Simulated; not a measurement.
We consider rock-salt ScN, described by PBEsol (PAW).

Settings: plane-wave cutoff 500 eV, 10×14×1 k mesh (along the axes of the cell as run), Fermi–Dirac smearing 0.05 eV, scalar-relativistic PAW data made under PBE.

**Question.** What does this level give for the surface energy of the (110) face and work function of the (110) face?

**Answer.** 
- surface energy of the (110) face = 2.90 J/m²
- work function of the (110) face = 3.24 eV

The slab of 16 atoms is relaxed and unreconstructed.

Static lattice: no zero-point or thermal effects.

It cost about 23 core-minutes (a rough figure) of CPU time.

The program is a code for electronic structure.
